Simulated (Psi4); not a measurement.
# M06-L/cc-pVDZ (sweep point 1) run of AlH2ClO (SMILES [OH][AlH][Cl])

What is the vertical singlet–triplet gap of AlH2ClO at M06-L/cc-pVDZ (sweep point 1)? 

The results are computed with Psi4 1.11.

2 further runs of the same task are left out: 1 that didn't finish, 1 set aside as unsound or not needed.

## (1) The system as given

AlH2ClO has 5 atoms, charge 0, and is taken as a singlet. SMILES: `[OH][AlH][Cl]`. The coordinates come from a PBE0-D4/def2-TZVP relaxation. This is one conformer, not always the lowest.

Bond lengths: O1–Al2 1.684 Å, Al2–Cl3 2.096 Å, O1–H4 0.956 Å, Al2–H5 1.563 Å. Angles: O1–Al2–Cl3 119.8°, O1–Al2–H5 119.3°, Cl3–Al2–H5 120.9°, Al2–O1–H4 124.3°.

## (2) The energy at M06-L/cc-pVDZ (sweep point 1)

calc.in reads:

```
memory 1600 MB

molecule molecule1 {
  0 1
  O     -1.110100     0.370900    -0.514400
  Al     0.431000     0.184900     0.137500
  Cl     1.114900    -1.725400     0.662800
  H     -1.719500    -0.349100    -0.669500
  H      1.333500     1.445000     0.342200
  symmetry c1
}

set {
  basis                cc-pVDZ
  puream               true
  scf_type             pk
  dft_radial_points    99
  dft_spherical_points 590
}

energy('m06-l')
```

On the command line:

```bash
$ psi4 -i calc.in -o calc.out -n 1
```

calc.out:

```text
[...]
  Running in c1 symmetry.
[...]
  Nuclear repulsion =  129.301590769676494
[...]
  Multiplicity = 1
[...]
  Nalpha       = 20
  Nbeta        = 20
[...]
    Number of basis functions: 60
[...]
   @RKS iter   1:  -778.92588496893347   -2.73442e-01   1.29056e-02 ADIIS/DIIS
[...]
   @RKS iter   9:  -779.16155910420423   -1.13594e-08   3.74799e-07 DIIS
[...]
    Orbital Energies [Eh]
    ---------------------
    Doubly Occupied:
       1A   -101.174773     2A    -55.813409     3A    -18.969437
       4A     -9.398703     5A     -7.102338     6A     -7.098247
       7A     -7.097444     8A     -4.143734     9A     -2.653820
      10A     -2.650061    11A     -2.645715    12A     -0.965356
      13A     -0.780335    14A     -0.479719    15A     -0.388552
      16A     -0.328779    17A     -0.313316    18A     -0.308467
      19A     -0.291717    20A     -0.290066
[...]
  @RKS Final Energy:  -779.16155910420423
   => Energetics <=
    Nuclear Repulsion Energy =            129.3015907696764941
    One-Electron Energy =               -1335.5016002654444947
    Two-Electron Energy =                 483.4075521358979586
    DFT Exchange-Correlation Energy =     -56.3691017443341948
    Empirical Dispersion Energy =           0.0000000000000000
    VV10 Nonlocal Energy =                  0.0000000000000000
    Total Energy =                       -779.1615591042042297
[...]
 Multipole Moments:
 ------------------------------------------------------------------------------------
     Multipole            Electronic (a.u.)      Nuclear  (a.u.)        Total (a.u.)
 ------------------------------------------------------------------------------------
 L = 1.  Multiply by 2.5417464519 to convert [e a0] to [Debye]
 Dipole X            :          1.4783441           -1.8025124           -0.3241683
 Dipole Y            :         -2.4271872            2.4594517            0.0322645
 Dipole Z            :          0.9160865           -1.0520314           -0.1359449
 Magnitude           :                                                    0.3529973
[...]
```

It took 15 s on 1 thread of Intel Xeon Platinum 8488C (Sapphire Rapids), shared host; peak memory 0.87 GiB.

## (3) The triplet at the same level

job.dat reads:

```
memory 1600 MB

molecule {
  0 3
  O     -1.110100     0.370900    -0.514400
  Al     0.431000     0.184900     0.137500
  Cl     1.114900    -1.725400     0.662800
  H     -1.719500    -0.349100    -0.669500
  H      1.333500     1.445000     0.342200
  units angstrom
  symmetry c1
}

set reference uks
set puream true
set scf_type pk
set dft_radial_points 99
set dft_spherical_points 590
set maxiter 150

energy("m06-l/cc-pVDZ")
```

On the command line:

```bash
$ psi4 -n 1 job.dat job.out
```

job.out:

```text
[...]
  Running in c1 symmetry.
[...]
  Nuclear repulsion =  129.301590769676494
[...]
  Multiplicity = 3
[...]
  Nalpha       = 21
  Nbeta        = 19
[...]
    Number of basis functions: 60
[...]
   @UKS iter   1:  -778.59782970552294    5.46133e-02   1.33768e-02 DIIS/ADIIS
[...]
   @UKS iter  29:  -778.92110224443013   -1.04785e-09   9.29903e-07 DIIS
[...]
   @S^2 Observed:                2.005038063E+00
[...]
    Orbital Energies [Eh]
    ---------------------
    Alpha Occupied:
       1A   -101.215903     2A    -55.792364     3A    -19.037620
       4A     -9.438492     5A     -7.144184     6A     -7.140042
       7A     -7.135888     8A     -4.129465     9A     -2.637522
      10A     -2.635329    11A     -2.634574    12A     -1.034173
      13A     -0.817253    14A     -0.531805    15A     -0.421526
      16A     -0.380249    17A     -0.369097    18A     -0.354602
      19A     -0.341848    20A     -0.330190    21A     -0.078188
    Alpha Virtual:
      22A     -0.050868    23A      0.026143    24A      0.080295
      25A      0.109490    26A      0.159474    27A      0.193218
[...]
  @UKS Final Energy:  -778.92110224443013
   => Energetics <=
    Nuclear Repulsion Energy =            129.3015907696764941
    One-Electron Energy =               -1334.3435944886969082
    Two-Electron Energy =                 482.3798313220593172
    DFT Exchange-Correlation Energy =     -56.2589298474690693
    Empirical Dispersion Energy =           0.0000000000000000
    VV10 Nonlocal Energy =                  0.0000000000000000
    Total Energy =                       -778.9211022444301307
[...]
 Multipole Moments:
 ------------------------------------------------------------------------------------
     Multipole            Electronic (a.u.)      Nuclear  (a.u.)        Total (a.u.)
 ------------------------------------------------------------------------------------
 L = 1.  Multiply by 2.5417464519 to convert [e a0] to [Debye]
 Dipole X            :          1.1825093           -1.8025124           -0.6200031
 Dipole Y            :         -2.7602808            2.4594517           -0.3008291
 Dipole Z            :          0.8309211           -1.0520314           -0.2211103
 Magnitude           :                                                    0.7237346
[...]
```

Wall time 45 s (1 thread of Intel Xeon Platinum 8488C (Sapphire Rapids), shared host); peak memory 0.87 GiB.

## (4) Summary of results

At M06-L/cc-pVDZ (sweep point 1):

| quantity | value |
| --- | --- |
| singlet: total energy | -779.16156 Eh |
| singlet: dipole moment | 0.90 D |
| singlet: HOMO energy | -7.89 eV |
| singlet: LUMO energy | -0.93 eV |
| singlet: HOMO–LUMO gap | 6.97 eV |
| triplet: total energy | -778.92110 Eh |
| triplet: dipole moment | 1.84 D |
| triplet: HOMO energy (highest over α and β) | -2.13 eV |
| triplet: ⟨S²⟩ | 2.005 |
| vertical energy of the triplet above the singlet | 6.543 eV |

At this shape the triplet lies 6.54 eV (631 kJ/mol) above the singlet.
